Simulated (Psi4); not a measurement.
CH$_{3}$Cl, triplet, at the geometry of the source list (a higher spin typed on purpose: for a closed-shell molecule this is an excited state). Base run: HF/def2-SV(P) run with Psi4.

The Psi4 input:
```
memory 2 GB

molecule mol {
0 3
  C    -0.149500   -0.008000   -0.003900
  Cl    1.620700    0.086600    0.042100
  H    -0.435900   -0.647800   -0.832500
  H    -0.493700   -0.425300    0.937000
  H    -0.541500    0.994500   -0.142800
}

set basis def2-sv(p)
set reference uhf

energy('scf')
print_variables()
```

Each row names what was changed in the base input (with any setting that the change needs).

```tsv
change	basis functions	E (Eh)	dipole (D)
base	38	-498.66056	0.92
basis = STO-3G	17	-493.40560	0.89
basis = 6-31G	28	-498.78989	0.18
basis = 6-31G*	40	-498.83667	0.11
basis = 6-31+G*	48	-498.84395	0.09
basis = 6-31G**	49	-498.84163	0.12
basis = 6-311++G**	73	-498.88172	0.33
basis = aug-pcseg-1	77	-498.82222	0.07
basis = def2-TZVP	86	-498.89152	0.07
basis = pcseg-2	106	-498.89155	0.24
basis = def2-TZVPD	110	-498.89903	0.47
basis = cc-pV(T+d)Z	111	-498.90223	0.03
basis = def2-QZVP	217	-498.91332	0.23
```

Totals compare only among sets that treat the same electrons; sets with core potentials leave the core out.

Open shells are given as the SCF converged; they aren't shown to be the lowest states, and a large step between rows can be another state.
